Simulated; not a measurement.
Mulliken charges of `C=CC(O)F` from PBE/def2-TZVPP (PBE0-D4/def2-TZVP geometry).

```json
{"atom": "C1", "x (Å)": "-1.062", "y (Å)": "-0.047", "z (Å)": "-0.996", "charge (e)": "-0.198"}
{"atom": "C2", "x (Å)": "-0.578", "y (Å)": "-0.443", "z (Å)": "0.170", "charge (e)": "-0.154"}
{"atom": "C3", "x (Å)": "0.829", "y (Å)": "-0.191", "z (Å)": "0.617", "charge (e)": "0.260"}
{"atom": "O4", "x (Å)": "1.483", "y (Å)": "0.798", "z (Å)": "-0.067", "charge (e)": "-0.263"}
{"atom": "F5", "x (Å)": "0.778", "y (Å)": "0.119", "z (Å)": "1.972", "charge (e)": "-0.193"}
{"atom": "H6", "x (Å)": "-2.087", "y (Å)": "-0.255", "z (Å)": "-1.279", "charge (e)": "0.103"}
{"atom": "H7", "x (Å)": "-0.447", "y (Å)": "0.483", "z (Å)": "-1.716", "charge (e)": "0.093"}
{"atom": "H8", "x (Å)": "-1.189", "y (Å)": "-0.998", "z (Å)": "0.875", "charge (e)": "0.100"}
{"atom": "H9", "x (Å)": "1.449", "y (Å)": "-1.089", "z (Å)": "0.533", "charge (e)": "0.064"}
{"atom": "H10", "x (Å)": "0.907", "y (Å)": "1.571", "z (Å)": "-0.105", "charge (e)": "0.188"}
```

Problem. By hand: the dipole of these point charges (1 e Å = 4.8032 D).

Solution. Σ q r = (-0.138, -0.060, -0.221) e Å, of length 0.267 e Å = 1.28 D.

Problem. How does the dipole of the full density compare? (Best estimate.)

Solution. The calculation gave: (-0.302, -0.020, -0.276) e Å, 1.97 D; the point charges give 0.65 times that, at 18° from its direction.

Point charges leave out the atoms' own dipoles, such as those of lone pairs, and Mulliken's split depends on the basis, so the two needn't agree.

Wall-clock times of runs on this molecule (10 atoms): PBE0-D4/def2-TZVPP single point, 1.6 s; PBE0-D4/def2-TZVP relaxation, 18 s. They ran on 4 threads of Arm Neoverse V2. The hosts were shared, and the program was a development build.
